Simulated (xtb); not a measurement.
# GFN-FF run of C2HClO (SMILES ClC1=CO1)

Aim: the energy change on altering one bond length of C2HClO at GFN-FF, from 2 runs. 

The results are computed with xtb 6.7.1 later snapshot.

14 further runs of the same task are left out: 14 set aside as unsound or not needed.

## 1. The structure to begin with

C2HClO: 5 atoms, total charge 0, spin state singlet. As SMILES, `ClC1=CO1`. The shape is that of a GFN2-xTB optimisation.

Bond lengths: Cl1–C2 1.644 Å, C2–C3 1.281 Å, C2–O4 1.392 Å, C3–H5 1.052 Å. Angles: Cl1–C2–C3 155.3°, Cl1–C2–O4 134.0°, C3–C2–O4 70.7°, C2–C3–H5 171.9°. A long bond or contact: C3–O4 1.550 Å.

## 2. Energy and forces at GFN-FF

Input file coord:

```
$coord angs
    -1.9978200    -0.0137900     0.8062100  Cl
    -0.5128200    -0.0074000     0.1015900  C
     0.7678100     0.0186100     0.0870100  C
    -0.0679600    -0.0196900    -1.2175000  O
     1.8107900     0.0222800     0.2227000  H
$end
```

Started as:

```console
xtb --grad --gfnff -P 1 -- coord > coord.out 2> xtb.err
```

Log:

```text
* xtb version 6.7.1
[...]
         ::                     SUMMARY                     ::
         :::::::::::::::::::::::::::::::::::::::::::::::::::::
         :: total energy              -0.825847148419 Eh    ::
         :: gradient norm              0.122955556219 Eh/a0 ::
         ::.................................................::
         :: bond energy               -0.892516146036 Eh    ::
         :: angle energy               0.066498165551 Eh    ::
         :: torsion energy             0.001413696374 Eh    ::
         :: repulsion energy           0.035222339412 Eh    ::
         :: electrostat energy        -0.034804564664 Eh    ::
         :: dispersion energy         -0.001680860714 Eh    ::
         :: HB energy                  0.000000000000 Eh    ::
         :: XB energy                  0.000000000000 Eh    ::
         :: bonded atm energy          0.000020221658 Eh    ::
         :: external energy            0.000000000000 Eh    ::
         :: add. restraining           0.000000000000 Eh    ::
         :: total charge              -0.000000000000 e     ::
[...]
molecular dipole:
                 x           y           z       tot (Debye)
 q only:        0.387       0.015       0.746       2.136
           -------------------------------------------------
          | TOTAL ENERGY               -0.825847148419 Eh   |
          | GRADIENT NORM               0.122955556219 Eh/α |
           -------------------------------------------------
########################################################################
[WARNING] Runtime exception occurred
-1- gfnff_setup: Could not read topology file.
########################################################################
[...]
```

Standard error:

```text
normal termination of xtb
```

Wall time 0.014 s (1 thread of Arm Neoverse V1, shared host).

## 3. The distorted shape

Changes to coord since step 2:

```diff
@@ -1,3 +1,3 @@
 $coord angs
-    -1.9978200    -0.0137900     0.8062100  Cl
+    -2.4433090    -0.0157070     1.0175910  Cl
     -0.5128200    -0.0074000     0.1015900  C
```

Started as:

```console
xtb --gff --grad -- coord > run.log 2> xtb.err
```

Log:

```text
* xtb version 6.7.1
[...]
         ::                     SUMMARY                     ::
         :::::::::::::::::::::::::::::::::::::::::::::::::::::
         :: total energy              -0.797550837332 Eh    ::
         :: gradient norm              0.175919075487 Eh/a0 ::
         ::.................................................::
         :: bond energy               -0.850181936368 Eh    ::
         :: angle energy               0.058956584832 Eh    ::
         :: torsion energy             0.001405938714 Eh    ::
         :: repulsion energy           0.028404871323 Eh    ::
         :: electrostat energy        -0.034538542238 Eh    ::
         :: dispersion energy         -0.001605813198 Eh    ::
         :: HB energy                  0.000000000000 Eh    ::
         :: XB energy                  0.000000000000 Eh    ::
         :: bonded atm energy          0.000008059603 Eh    ::
         :: external energy            0.000000000000 Eh    ::
         :: add. restraining           0.000000000000 Eh    ::
         :: total charge              -0.000000000000 e     ::
[...]
molecular dipole:
                 x           y           z       tot (Debye)
 q only:        0.353       0.015       0.760       2.131
           -------------------------------------------------
          | TOTAL ENERGY               -0.797550837332 Eh   |
          | GRADIENT NORM               0.175919075487 Eh/α |
           -------------------------------------------------
########################################################################
[WARNING] Runtime exception occurred
-1- gfnff_setup: Could not read topology file.
########################################################################
[...]
```

Standard error:

```text
normal termination of xtb
```

Run time: 0.014 s. Hardware: 1 thread of Arm Neoverse V1, shared host.

## 4. Summary of results

At GFN-FF:

```
                                                          quantity         value
                       first shape: steric energy (arbitrary zero)   -0.82585 Eh
                  first shape: dipole moment (from atomic charges)        2.14 D
                                    first shape: dispersion energy  -4.41 kJ/mol
                             first shape: largest force on an atom    4.197 eV/Å
                   distorted shape: steric energy (arbitrary zero)   -0.79755 Eh
              distorted shape: dipole moment (from atomic charges)        2.13 D
                                distorted shape: dispersion energy  -4.22 kJ/mol
                         distorted shape: largest force on an atom    5.703 eV/Å
energy change with the Cl1–C2 bond stretched from 1.644 to 2.137 Å      0.770 eV
```

With the Cl1–C2 bond stretched from 1.644 to 2.137 Å the energy rises by 0.77 eV (17.8 kcal/mol). The first shape isn't relaxed at this level, so the change isn't measured from a minimum. The largest force (first shape) is 4.20 eV/Å: the shape isn't a stationary point for this species at this level.
